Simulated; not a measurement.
System: NS, charge 0, multiplicity 2. SMILES: [N]=S
Geometry: optimised at B3LYP-D3(BJ)/def2-TZVP.

Wanted: enthalpy of formation at 298 K, in kcal/mol. Conventions: non-relativistic; spin-orbit terms left out; 6-311+G** with 5d, 6d on Na to Ar; UHF or UKS for open shells. First-principles rows: single points at B3LYP-D3(BJ) geometries, with unscaled harmonic terms from B3LYP/6-31G* at its own minima, enthalpies of formation by atomisation with measured atoms.

| species | coefficient | E at B3LYP/6-311+G**, Eh | E at wB97M-V/def2-TZVPD, Eh | H(298 K) - E, kcal/mol |
|---|---|---|---|---|
| [N]=S | +1 | -452.90406 | -452.86718 | 3.83 |
| N atom | -1 | -54.60072 | -54.59266 | - |
| S atom | -1 | -398.13360 | -398.09150 | - |

The atoms take no thermal term, since their enthalpies of formation at 0 K are used: the result is the sum of coefficient times E, plus the molecule's thermal term, plus number times (enthalpy of formation minus H(298) - H(0)) over the atoms. Measured values of the atoms (G2/97 table in ASE), kcal/mol:

| atom | number | enthalpy of formation of the gas at 0 K | H(298) - H(0) of the element's standard state |
|---|---|---|---|
| N | 1 | 112.53 | 1.04 |
| S | 1 | 65.66 | 1.05 |

 1 Eh = 627.5095 kcal/mol.

Q: Work the quantity out at each level.

A: 
- B3LYP/6-311+G**: the sum of coefficient times E is -0.16974 Eh, or -106.51 kcal/mol; the thermal terms add 3.83; the atoms' measured terms add 176.10. Result: 73.4 kcal/mol.
- wB97M-V/def2-TZVPD: the sum of coefficient times E is -0.18302 Eh, or -114.85 kcal/mol; the thermal terms add 3.83; the atoms' measured terms add 176.10. Result: 65.1 kcal/mol.
